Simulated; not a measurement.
Input file:

```yaml
crystal:
  periodic: [false, false, false]
  atoms:
    - {symbol: Si, position_ang: [0.000000, -0.096456, 0.516159]}
    - {symbol: N, position_ang: [0.000000, 0.103488, -1.122923]}
    - {symbol: H, position_ang: [0.000000, 1.249554, 1.222147]}
basis:
  gaussian: {orbitals: cc-pVTZ}
total_charge: 1
magnetization: {spin_polarized: true, initial_magnetization: 3}
hamiltonian: {xc: {name: B2PLYP}}
correlation: {electrons: outside_noble_gas}
```

```sh
$ dft run in.yaml --threads 1 --pin off --events-out ev --progress --plain --max-ram 4096MiB --backend cpu
```

The program prints:

```
466 factors; integrals over basis functions are off by at most 1.5e-3 eV
mean field evaluation 1: about -9356.0994 eV, gradient 3.8e1 eV
mean field evaluation 2: about -9356.1793 eV, gradient 3.8e1 eV
mean field evaluation 4: about -9363.4462 eV, gradient 4.9e0 eV
mean field evaluation 8: about -9363.8008 eV, gradient 5.3e-1 eV
mean field evaluation 16: about -9363.8308 eV, gradient 1.2e-2 eV
mean field evaluation 32: about -9363.1697 eV, gradient 5.9e0 eV
mean field -9363.83078594 eV, -344.1144343507 hartree, gradient 5.3e-6 eV, S^2 3.762331; 4 other end points of the search recorded, 0 dependent functions left out
6 core orbitals not correlated: weight in the atoms' cores, before any rotation towards them, 1.000 or more for the frozen orbitals, at most 0.000 for the correlated occupied ones
reference -9363.83089609 eV, -344.1144383986 hartree; 6, 3 occupied and 66, 69 virtual orbitals, 466 factors
second order -6.48309012 eV of doubles, -0.00000000 eV of singles
Total energy: -9365.58133042 eV, -344.1787656738 hartree
```

Ran on 1 thread of AMD EPYC 7R13, shared host: 2.6 s wall, 0.24 GiB peak host memory.
